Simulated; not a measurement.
Saddle point of C2H6FNO, singlet (C₂H₅NO (CC(N)=O) + HF → C₂H₅NO (C=C(N)O) + HF; bonds formed: H1–F7, O5–H6; bonds broken: H1–C2, H6–F7), PBE0-D4/def2-TZVP structure:

H1  (0.284, 0.160, 1.570)
C2  (0.570, -0.706, 0.518)
C3  (-0.072, 0.088, -0.457)
N4  (-0.855, -0.384, -1.421)
O5  (-0.004, 1.390, -0.397)
H6  (0.200, 1.598, 0.583)
F7  (0.239, 1.230, 2.039)
H8  (1.634, -0.492, 0.611)
H9  (0.337, -1.765, 0.506)
H10  (-1.434, 0.249, -1.947)
H11  (-0.898, -1.368, -1.606)
(Å)

Energies are electronic, without zero-point energy. Barriers and step energies count from the start structure reached by relaxing down the imaginary mode; all methods use the PBE0-D4 structures, on which another method's saddle can fall below an end. Computed with an electronic-structure code (basis: def2-TZVPP, with def2-QZVPP for the basis limit); correlated methods freeze the cores. B3LYP uses VWN-RPA correlation. Extrapolation: Hartree–Fock as exp(−7.88 √X), correlation as X^−2.97.

| method | barrier (kcal/mol) | step energy (kcal/mol) |
| --- | --- | --- |
| SPW92 | 21.85 | 24.93 |
| PBE-D4 | 29.91 | 27.50 |
| BLYP-D4 | 33.01 | 28.64 |
| r2SCAN-D4 | 31.93 | 28.14 |
| B97M-V | 35.81 | 28.70 |
| PBE0-D4 | 33.74 | 28.16 |
| B3LYP-D4 | ? | 29.09 |
| r2SCAN0-D4 | 34.82 | 28.48 |
| BHLYP-D4 | 39.94 | 30.15 |
| CAM-B3LYP-D4 | ? | 29.64 |
| wB97X-V | 37.15 | 30.18 |
| wB97M-V | 36.12 | 28.42 |
| B2PLYP | 37.33 | 29.86 |
| PBE-QIDH | 36.98 | 29.30 |
| RPA on PBE | 38.77 | 29.92 |
| HF | 50.29 | 33.41 |
| MP2 | ? | 29.23 |
| CCSD | 41.09 | 29.91 |
| CCSD(T) | 39.00 | 29.44 |

Task: Fill in the withheld barriers. (To be estimated.)

Result: The calculation gives: MP2 38.06; B3LYP-D4 35.62; CAM-B3LYP-D4 35.81 kcal/mol. Each is the energy of the saddle less that of the start structure, by the same method.

For comparison, the barrier by CCSD(T) at an estimated basis limit (MP2 extrapolated from triple and quadruple zeta, plus CCSD(T) − MP2 in triple zeta) is 38.89 kcal/mol.

No T1 diagnostic of these runs exceeds 0.015.

For scale, one of the runs: CCSD(T)/def2-TZVPP, 239 basis functions (an equivalent command: `dft run in.yaml --threads 4`). Hardware: 4 CPU threads, shared host. Wall time 2.5 min; peak host memory 5 GiB.
